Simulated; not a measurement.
# HF (singlet): trial inputs and their diagnosis

2 inputs are run for HF (singlet) as typed; the log has to tell whether the result can be used and what must change.

The runs use an electronic-structure code, Gaussian basis; the settings change from run to run.

8 further runs of the same task are left out: 4 that didn't finish, 4 set aside as unsound or not needed.

### 1 The geometry

The geometry is a PBE0/def2-TZVP stationary point (not a proven minimum).

2 atoms, charge 0, spin multiplicity 1.

Atoms are counted from 1 here; the program's logs count them from 0.

Bond lengths: F1–H2 0.920 Å.

Coordinates:

```xyz
2

F     0.00000    0.00000    0.00000
H     0.00000    0.00000    0.92000
```

### 2 Attempt 1

in.yaml reads:

```yaml
crystal:
  periodic: [false, false, false]
  atoms:
    - {symbol: F, position_ang: [0.000000, 0.000000, 0.000000]}
    - {symbol: H, position_ang: [0.000000, 0.000000, 0.920000]}
basis:
  gaussian: {orbitals: cc-pVTZ-DK}
correlation: {method: fic_mrcisd_q, electrons: outside_noble_gas, active_space: {window: {electrons: 2, orbitals: 2}, places: [1, 2]}}
```

Launch:

```sh
$ dft run in.yaml --threads 1 --pin off --events-out ev --progress --plain --max-ram 2393MiB
```

Log:

```text
Error: invalid value for `correlation.active_space`: name one of window, places and ras
```

Run time: 0.09 s. Hardware: 1 thread of AMD EPYC, shared host.

What is wrong: The run was refused. The active space is defined twice. Cure: keep one definition.

### 3 Attempt 2

in.yaml reads:

```yaml
crystal:
  periodic: [false, false, false]
  atoms:
    - {symbol: F, position_ang: [0.000000, 0.000000, 0.000000]}
    - {symbol: H, position_ang: [0.000000, 0.000000, 0.920000]}
basis:
  gaussian: {orbitals: def2-SVPD}
correlation: {active_space: {ras: {orbitals: [4, 0, 26], electrons: 8, max_holes: 2, max_particles: 2}, fixed_orbitals: true}}
accuracy: high
multiplicity: 3
output: {forces: true}
```

The command is unchanged.

Log:

```text
Error: YAML parse error: error: line 10 column 1: unknown field `multiplicity`, expected one of crystal, accuracy, basis, kpoints, hamiltonian, magnetization, projection, total_charge, correlation, batch, efield, external_charges, scf, relax, neb, saddle, md, ramp, phonons, dielectric, real_time, elastic, magnetic_configurations, gw, evaluate, workflow, output, checkpoint, execution
  --> <input>:10:1
   |
 8 | correlation: {active_space: {ras: {orbitals: [4, 0, 26], electron…
 9 | accuracy: high
10 | multiplicity: 3
   | ^ unknown field `multiplicity`, expected one of crystal, accuracy, basis, kpoints, hamiltonian, magnetization, projection, total_charge, correlation, batch, efield, external_charges, scf, relax, neb, saddle, md, ramp, phonons, dielectric, real_time, elastic, magnetic_configurations, gw, evaluate, workflow, output, checkpoint, execution
11 | output: {forces: true}
   |
```

Run time: 0.07 s. Hardware: 1 thread of AMD EPYC, shared host.

**Diagnosis.** The run was refused. The input holds a key that the program doesn't read here. Cure: remove it or spell it as the reference does.

### 4 Summary

```tsv
attempt	level	ended	cause	time
1	MRCISD+Q(2,2)/cc-pVTZ-DK	refused	the active space is defined twice	0.09 s
2	CISD/def2-SVPD	refused	the input holds a key that the program doesn't read here	0.07 s
```

2 refused.
